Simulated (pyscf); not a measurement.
H₂N–Cr(=O)(=O)–OH + water (H₂O) -> O=Cr(=O)(OH)–OH + ammonia (NH₃), a four-centre exchange (singlet surface; Cr–N, H–O broken, Cr–O, H–N formed). Single points on ωB97X-D3(BJ)/def2-SVP structures (PySCF, gas phase). Energies in eV from the separated reactants.

Small-basis levels: PySCF, no dispersion term, spherical d functions. 

**Question.** In single points B3LYP/LANL2DZ puts the saddle at 0.47 eV and the reaction energy at -0.03 eV. Should these be trusted to within a few kcal/mol? Compare with ωB97M-D3(BJ)/def2-TZVP.

**Answer.** ωB97M-D3(BJ)/def2-TZVP gives ΔE‡ = 0.71 eV and ΔE = -0.18 eV. B3LYP/LANL2DZ lies 0.24 eV under it in the barrier and 0.15 eV over it in the reaction energy, so on this step it does not hold to within 0.13 eV. ωB97M-D3(BJ)/def2-TZVP has limits of its own. On the product side the descent ends in an adduct with a Cr–N contact (not fully relaxed), 0.36 eV under the separated species and 1.22 eV under the saddle at ωB97X-D3(BJ)/def2-TZVP. What is counted as broken (Cr–N) persists as a longer contact in the product adduct; parting that adduct is a step of its own. This is the saddle that the search found; another between the same sides may lie lower.
